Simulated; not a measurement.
Two isomers of C3H5FO: A = `CC1(F)CO1`, B = `C=CC(O)F`.

Computed with an electronic-structure code on PBE0-D4/def2-TZVP structures; ΔE is electronic, products minus reactants. CBS: MP2 limit from def2 TZ/QZ plus the TZ coupled-cluster correction, frozen cores. Functionals use def2-TZVPP. B3LYP here is the variant with VWN-RPA as its local correlation; programs differ in this. Each species was taken in one conformer, which may not be the lowest.

A:

```xyz
10

C     0.5339    0.5368   -1.0153
C    -0.3932    0.2076    0.1040
F    -1.1348    1.2914    0.4654
C    -0.1907   -0.8087    1.1218
O    -1.1244   -0.9618    0.0376
H     1.1248   -0.3392   -1.2802
H     1.2024    1.3492   -0.7273
H    -0.0449    0.8513   -1.8860
H     0.6745   -1.4650    1.0840
H    -0.6476   -0.6614    2.0958
```

B:

Z-matrix (Å, degrees):
```
C
C 1 1.497
F 1 1.391 2 107.1
O 1 1.369 2 114.9 3 -122.6
H 1 1.095 2 111.8 3 115.9
C 2 1.323 1 123.9 3 140.8
H 2 1.086 1 114.9 3 -40.1
H 4 0.964 1 108.2 2 48.5
H 6 1.083 2 121.3 1 179.8
H 6 1.085 2 121.5 1 0.8
```

Task: Which isomer does CCSD(T)/CBS put lower? Give the gap. (Best estimate.)

Result: The calculation gave: B, by 41.6 kJ/mol.

Task: Give E(B) − E(A) in kJ/mol with PBE-D4, B2PLYP, CCSD(T)/def2-TZVPP, CCSD/def2-TZVPP, HF/def2-TZVPP, r2SCAN-D4, B3LYP-D4. (An estimate is asked.)

Result: Computed: PBE-D4 -24.0, B2PLYP -39.5, CCSD(T)/def2-TZVPP -39.5, CCSD/def2-TZVPP -39.8, HF/def2-TZVPP -50.1, r2SCAN-D4 -25.7, B3LYP-D4 -41.9. None reverses the order clearly.

Largest T1 diagnostic: 0.012.

In def2-TZVPP, CCSD(T) changes the Hartree–Fock value by +10.5 kJ/mol (the triples alone add +0.3 kJ/mol) and MP2 changes it by +17.8 kJ/mol.

Wall times of runs on species here (10 atoms): PBE-D4/def2-TZVPP single point (2 runs), 1.7 to 1.9 s each; PBE0-D4/def2-TZVPP single point (2 runs), 1.6 to 1.9 s each; B3LYP-D4/def2-TZVPP single point (2 runs), 2.7 to 3 s each; PBE0-D4/def2-TZVP relaxation (2 runs), 14 to 18 s each; CCSD(T)/def2-TZVPP single point (2 runs), 85 s to 1.7 min each; PBE0-D4/def2-TZVP vibrational analysis, 97 s. They ran on 4 threads of Arm Neoverse V1 or Arm Neoverse V2. The hosts were shared with other jobs. The program was a development build.
